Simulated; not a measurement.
Ideal-gas functions of C$_{2}$H$_{4}$ClNO, SMILES `C/N=C(/O)Cl` at 600 K and 1 bar, from a frequency run at PBE0-D4/def2-TZVP.

Molar mass 93.51 g/mol, point group Cs (symmetry number 1), electronic degeneracy 1, moments of inertia 92.509, 137.893, 227.286 u Å². Harmonic wavenumbers (cm⁻¹, unscaled): 90, 249, 252, 426, 514, 547, 651, 652, 1017, 1134, 1152, 1246, 1342, 1440, 1483, 1491, 1814, 3035, 3110, 3111, 3783.

Use S(trans) = R[1.5 ln M + 2.5 ln T − 1.1517]; rotational temperatures θ = 24.2544 K / I; S(rot) = R[ln(√π/σ · √(T³/θAθBθC)) + 1.5]; for each mode x = 1.438777 ν̃/T, S = R[x/(eˣ − 1) − ln(1 − e⁻ˣ)] and H = RT x/(eˣ − 1); 1 cm⁻¹ = 0.0119627 kJ/mol; R = 8.31446 J/(mol·K).

Question: By hand: the entropy, in J/(mol·K).

Answer: Translation 180.0. Rotation: θ = 0.2622, 0.1759, 0.1067 K, giving 119.1. Vibration, mode by mode: 21.08, 12.72, 12.63, 8.49, 7.08, 6.63, 5.41, 5.40, 2.70, 2.16, 2.09, 1.75, 1.46, 1.21, 1.11, 1.09, 0.58, 0.05, 0.04, 0.04, 0.01, in all 93.7. Electronic 0.0. Sum 392.8 J/(mol·K).

Question: By hand: H − E and G − E in kJ/mol, counted from the electronic energy.

Answer: Zero-point energy ½ × 28539 × 0.0119627 = 170.7; thermal vibration 30.2; translation, rotation and pV give 4 RT = 20.0. H − E = 220.9 kJ/mol, and G − E = 220.9 − 600 × 392.8/1000 = -14.8 kJ/mol.

Vibration gives 24 % of the entropy, 21.1 J/(mol·K) of it from the mode under 150 cm⁻¹: soft modes count most, and the harmonic formula is weakest for them. The sum counts one conformer and one mirror image; others add a mixing term.

Wall times of runs on this molecule (9 atoms): PBE0-D4/def2-TZVP relaxation, 40 s; PBE0-D4/def2-TZVP vibrational analysis, 3.1 min. They ran on 2 threads of Arm Neoverse V2. The hosts were shared with other jobs. The program was a development build.
